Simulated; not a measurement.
System: C7H13 (charge 0, doublet). It need not be the lowest isomer of its formula. 
Structure (B3LYP-D3(BJ)/def2-TZVP minimum search):
```
C
H 1 1.0928
H 1 1.0946 2 105.61
C 1 1.5328 2 109.68 3 116.37
H 4 1.0929 1 109.12 2 -30.89
H 4 1.0941 5 106.26 1 -118.89
C 1 1.5358 2 107.96 3 -117.13
H 7 1.0940 1 109.10 2 -40.68
H 7 1.0941 8 105.93 1 -116.16
C 7 1.5339 8 108.09 9 -116.87
H 10 1.0927 7 109.92 8 -41.11
H 10 1.0932 11 106.05 7 -116.82
C 4 1.5372 5 107.46 6 -117.74
H 13 1.0939 4 109.30 5 53.31
H 13 1.1052 14 105.07 4 114.22
C 13 1.4894 14 108.97 15 116.95
H 16 1.0834 13 117.05 14 -27.88
C 16 1.4923 17 117.66 13 168.68
H 18 1.0918 16 108.54 17 10.95
H 18 1.1024 19 105.67 16 118.98
```
Charge 0, spin multiplicity 2.


Wanted: enthalpy of formation at 298 K (from the atomisation energy, B3LYP-D3(BJ)/def2-TZVP harmonic zero-point and thermal terms from the program, and the atoms' enthalpies of formation in the G2/97 table; no spin-orbit terms, and no core term in the frozen-core levels), in kcal/mol. Correlated levels leave the core frozen unless marked. Open shells are spin-unrestricted. No spin-orbit coupling. No relativistic terms. The coupled-cluster limit lacks core correlation, which all-electron functionals hold. CBS marks a two-point X^-3 extrapolation of the correlation energy; Hartree-Fock from the larger set. [CCSD(T)-MP2]/basis is that difference in the basis named.

```
level                         program  enthalpy of formation at 298 K (kcal/mol)
---------------------  --------------  -----------------------------------------
HF/6-31G                      unnamed                                      542.2
HF/6-31G*                     unnamed                                      486.1
HF/cc-pVDZ                    unnamed                                      507.4
PBE/def2-TZVPD                unnamed                                      -10.9
r2SCAN/def2-TZVPD             unnamed                                       14.7
PBE0/6-31G*                   unnamed                                       -2.1
PBE0-D3(BJ)/def2-TZVP  unnamed + dftd3                                       -2.4
```

**Question.** Estimate the value at RI-MP2/CBS(cc-pVTZ,cc-pVQZ)+[CCSD(T)-MP2]/cc-pVTZ as computed with an electronic-structure code.

**Answer.** 21.1 kcal/mol
